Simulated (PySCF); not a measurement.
Substituent chemical shifts

Parent skeleton `[cH:1]1[cH:2][n:3][s:4][cH:5]1`; one hydrogen on atom 1 is replaced by X. Hydrogens on one atom are averaged.

PySCF calculation with geometry: PBE0-D3(BJ)/def2-SVP and NMR shieldings at PBE0/pcSseg-1/GIAO; one conformer, equivalent nuclei averaged, non-relativistic, in vacuum.

References, each an isolated molecule treated in the same way: TMS for ¹³C (σref 184.41), ¹H (σref 31.27); ¹⁵N (σref 265.67) against NH3; CS2 for ³³S (σref 495.66).

Parent (X = H): C1 127.1, C2 160.8, N3 352.0, S4 403.6, C5 155.9, H(C2) 8.52, H(C5) 8.48 ppm. Effects are Δδ = δ(X) − δ(H), positive for deshielding.

Problem. Order these by the shift of C1, most shielded first.
A. X = OH
B. X = Cl
C. X = NH2

Solution. B (+6.2 ppm), C (+20.5 ppm), A (+30.9 ppm).

Experimental scales use liquid or dissolved standards, which lie at an offset from isolated NH3 (liquid NH3: subtract about 20 ppm). Unscaled 15N shifts of sp2 nitrogen come out 20 to 40 ppm too high even then.

Timing: 4 timed runs behind this (PBE0/pcSseg-1 NMR shielding; inputs of 8 to 10 atoms) needed 7.8 to 9.7 s of wall time each, on one thread (processor not recorded).
